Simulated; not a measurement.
Input (BHLYP/def2-TZVPD):

Input:
```yaml
crystal:
  periodic: [false, false, false]
  atoms:
    - {symbol: O, position_ang: [0.32344914, 1.28933772, 0.33469062]}
    - {symbol: C, position_ang: [-0.06628347, 0.13205167, 0.02906921]}
    - {symbol: N, position_ang: [0.99352240, -0.76892505, -0.43544358]}
    - {symbol: C, position_ang: [-1.34549177, -0.39777089, 0.05614525]}
    - {symbol: H, position_ang: [0.80714627, -1.72470693, -0.15261941]}
    - {symbol: H, position_ang: [-1.55170757, -1.39883087, -0.30543238]}
    - {symbol: H, position_ang: [-2.18037315, 0.23739520, 0.32008866]}
    - {symbol: H, position_ang: [1.85333598, -0.45176843, -0.00274350]}
basis:
  gaussian:
    orbitals: def2-TZVPD
hamiltonian:
  xc: {name: BHLYP}
total_charge: -1
output: {forces: true}
```

Output:

```
Functional definition: BHLYP
integrals: 0.08 GiB planned
1062 factors; their error is unknown
mean field: 0.88 GiB planned
mean field evaluation 1: about -5671.7751 eV, gradient 4.1e1 eV
mean field evaluation 2: about -5672.2272 eV, gradient 4.0e1 eV
mean field evaluation 4: about -5675.2852 eV, gradient 2.7e0 eV
mean field evaluation 8: about -5675.2986 eV, gradient 3.0e-2 eV
mean field evaluation 16: about -5675.3338 eV, gradient 1.0e-4 eV
mean field -5675.33377000 eV, -208.5646691682 hartree, gradient 3.8e-5 eV, S^2 0.000000; 0 other end points of the search recorded, 0 dependent functions left out
the calculation of the forces begins
reference -5675.33394459 eV, -208.5646755840 hartree; 16, 16 occupied and 171, 171 virtual orbitals, 1062 factors
Total energy: -5675.33394459 eV, -208.5646755840 hartree
Atom 0 at     0.323449     1.289338     0.334691 Å, force    -0.251859    -0.791753    -0.202356 eV/Å
Atom 1 at    -0.066283     0.132052     0.029069 Å, force     0.103733     0.084049    -0.043358 eV/Å
Atom 2 at     0.993522    -0.768925    -0.435444 Å, force    -0.142648     0.128242     0.588300 eV/Å
Atom 3 at    -1.345492    -0.397771     0.056145 Å, force     0.251249     0.182102    -0.024135 eV/Å
Atom 4 at     0.807146    -1.724707    -0.152619 Å, force     0.077218     0.433252    -0.146801 eV/Å
Atom 5 at    -1.551708    -1.398831    -0.305432 Å, force     0.092266     0.257412     0.090686 eV/Å
Atom 6 at    -2.180373     0.237395     0.320089 Å, force     0.210606    -0.151947    -0.053139 eV/Å
Atom 7 at     1.853336    -0.451768    -0.002743 Å, force    -0.340564    -0.141357    -0.209197 eV/Å
Dipole moment:     0.317736    -0.604590     0.015470 e Å
```

It need not be the lowest isomer of its formula. Whether it binds its extra electron was not tested at this geometry.
